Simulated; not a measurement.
## What a trial cell of HfAu₂ relaxes into

All numbers below come from an electronic-structure code, DFT PBE, scalar-relativistic, plane waves, PAW. Cutoff 420 eV, Γ-centred k mesh, Gaussian smearing, no spin polarisation in the final step.

HfAu₂ was placed on the rutile structure type (P4_2/mnm, No. 136), with Hf in place of Ti, Au in place of O, at a guessed volume.

```
CELL_PARAMETERS angstrom
5.59891 0.00000 0.00000
0.00000 5.59891 0.00000
0.00000 0.00000 3.60626
ATOMIC_POSITIONS crystal
Hf 0.00000 0.00000 0.00000
Hf 0.50000 0.50000 0.50000
Au 0.30600 0.30600 0.00000
Au 0.19400 0.80600 0.50000
Au 0.69400 0.69400 0.00000
Au 0.80600 0.19400 0.50000
```

Cell and atoms relax at zero pressure; the relaxation can't lower the symmetry of the start. After a coarse first stage the cell is made exact in the group found at 0.06 Å.

Energies over the elements count from the elements' standard structures at the same level, with no empirical corrections.

Q: What does it relax into?

A: It keeps P4_2/mnm (No. 136). The result has the rutile structure. Conventional cell: a = 5.826 Å, c = 4.652 Å. Around Hf lie 6 Au at 2.67–2.74 Å; around Au lie 3 Hf at 2.67–2.74 Å and 1 Au at 2.90 Å.

```xyz
6
Lattice="5.8260 0.0000 0.0000 0.0000 5.8260 0.0000 0.0000 0.0000 4.6521" Properties=species:S:1:pos:R:3 pbc="T T T"
Hf    0.0000    0.0000    0.0000
Hf    2.9130    2.9130    2.3260
Au    1.8861    1.8861    0.0000
Au    1.0269    4.7991    2.3260
Au    3.9399    3.9399    0.0000
Au    4.7991    1.0269    2.3260
```

Q: What are its volume, energy, density and gap?

A: The volume per atom is 26.32 Å³. The density is 12.04 g/cm³. The energy over the elements is 0.23 eV/atom and the gap on the 6×6×8 mesh is 0 eV (a metal).

The final run used a 6×6×8 mesh on its 6-atom cell and 0.10 eV smearing. For metals, differences of a few meV/atom aren't resolved. Spin–orbit coupling is left out. Symmetry constrained the relaxation, so the result can be a saddle point. The steps took of the order of 8 core-minutes in all.